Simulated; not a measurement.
The input, for the program:

```yaml
crystal:
  periodic: [false, false, false]
  atoms:
    - {symbol: C, position_ang: [0.000000, 0.000000, 1.624086]}
    - {symbol: Ga, position_ang: [0.000000, 0.000000, -0.312766]}
    - {symbol: H, position_ang: [0.000000, 0.908809, 2.221201]}
    - {symbol: H, position_ang: [0.000000, -0.908809, 2.221201]}
    - {symbol: H, position_ang: [0.000000, 1.367663, -1.079987]}
    - {symbol: H, position_ang: [0.000000, -1.367663, -1.079987]}
basis:
  gaussian: {orbitals: cc-pVDZ, point_charges: [{charge: -0.50, position_ang: [3.810, -0.378, -0.461]}]}
total_charge: 1
magnetization: {spin_polarized: false, initial_magnetization: 2}
correlation: {active_space: {window: {electrons: 4, orbitals: 4}, states: [{multiplicity: 3, weights: [0]}]}}
```

```sh
$ dft run in.yaml --threads 1 --pin off --events-out ev --progress --plain --max-ram 2393MiB
```

What does the program do with this input?

Refused. The input was made wrong on purpose (impossible set of states or weights), so the run isn't a sound calculation of what was asked.
```
Error: set 0 asks for 1 states and needs as many positive weights; it has [0.0]
```

Cost: the run behind this (6 atoms in its input) lasted 0.03 s of wall time on one thread of Arm Neoverse V1. The host was shared, so the time is rough. The program was a development build.
